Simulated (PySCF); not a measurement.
Input for PySCF:
```python
from pyscf import gto, scf, mp

mol = gto.M(
    atom='''
C    -0.00487805   -0.07714410    0.26394931
C     0.19855614   -0.71836459   -0.91636831
C    -0.06383047    0.73604089   -0.99191477
C    -0.10307189   -0.06938417    1.60220965
H     0.40079764   -1.59828163   -1.47223199
H     0.74883323    1.41662743   -1.23105220
H    -1.02322444    1.09027825   -1.35918325
H     0.02216024   -0.97349051    2.17299880
H    -0.30922107    0.83797828    2.14221335
''',
    basis='pcseg-1',
    spin=5,
    verbose=4,
)

mf = scf.UHF(mol)
mf.kernel()

pt = mp.MP2(mf)
pt.kernel()
print('E(MP2) = %.10f' % pt.e_tot)
```

### Question
Predict the number of basis functions from MP2/pcseg-1 run with PySCF.

### Answer
81

### Question
Estimate the SCF-reference Mulliken (on the basis functions themselves) charges in atom order that MP2/pcseg-1 returns for this input.

### Answer
C1 -0.01, C2 -0.14, C3 0.45, C4 -0.10, H5 0.16, H6 -0.34, H7 -0.34, H8 0.16, H9 0.15

### Question
Estimate the total energy that MP2/pcseg-1 returns for this input.

### Answer
-4195.0174 eV

The input sets five unpaired electrons (`spin=5`), so the charges and energy belong to a highly excited sextet of the C4H5 radical, whose ground state is a doublet. The SCF solution isn't shown to be the lowest sextet either.
